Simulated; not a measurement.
in.yaml

```yaml
crystal:
  periodic: [false, false, false]
  atoms:
    - {symbol: Al, position_ang: [0.000000, 0.000000, 0.000000]}
    - {symbol: C, position_ang: [0.000000, 0.000000, 5.226000]}
basis:
  gaussian: {orbitals: def2-TZVP}
magnetization: {spin_polarized: false, initial_magnetization: 3}
correlation: {active_space: {ras: {orbitals: [2, 3, 57], electrons: 7, max_holes: 2, max_particles: 2}, fixed_orbitals: true}}
```

```sh
$ dft run in.yaml --threads 1 --pin off --events-out ev --progress --plain --max-ram 2393MiB
```

The program prints:

```
416 factors; integrals over basis functions are off by at most 9.2e-4 eV
mean field evaluation 1: about -7604.2466 eV, gradient 1.2e1 eV
mean field evaluation 2: about -7604.2468 eV, gradient 1.2e1 eV
mean field evaluation 4: about -7604.0247 eV, gradient 1.2e1 eV
mean field evaluation 8: about -7605.7292 eV, gradient 1.1e1 eV
mean field evaluation 16: about -7607.1813 eV, gradient 9.4e-7 eV
mean field evaluation 32: about -7607.1640 eV, gradient 1.6e0 eV
mean field evaluation 64: about -7607.1621 eV, gradient 1.8e-6 eV
mean field evaluation 96: about -7607.1595 eV, gradient 1.5e-1 eV
mean field evaluation 128: about -7607.1803 eV, gradient 8.8e-2 eV
mean field evaluation 160: about -7607.1740 eV, gradient 1.5e-1 eV
mean field evaluation 192: about -7607.1809 eV, gradient 6.2e-2 eV
mean field evaluation 224: about -7607.1449 eV, gradient 4.9e-2 eV
mean field evaluation 256: about -7607.1528 eV, gradient 1.6e-2 eV
mean field -7607.18131790 eV, -279.5587570999 hartree, gradient 3.1e-6 eV, S^2 3.750000; 21 other end points of the search recorded, 0 dependent functions left out
reference -7607.18131790 eV, -279.5587570999 hartree; 11, 8 occupied and 57, 60 virtual orbitals, 416 factors
state -7610.92700626 eV, -279.6964086085 hartree
Total energy: -7610.92700626 eV, -279.6964086085 hartree
```

Natural occupations: 1.9384 1.9181 0.9914 0.9914 0.9842 0.0360 0.0301 0.0301 0.0111 0.0088 0.0076 0.0076 0.0058 0.0058 0.0050 0.0050 0.0044 0.0039 0.0039 0.0037 0.0026 0.0005 0.0005 0.0004.

Ran on 1 thread of Arm Neoverse N1, shared host: 17 s wall, 0.18 GiB peak host memory.
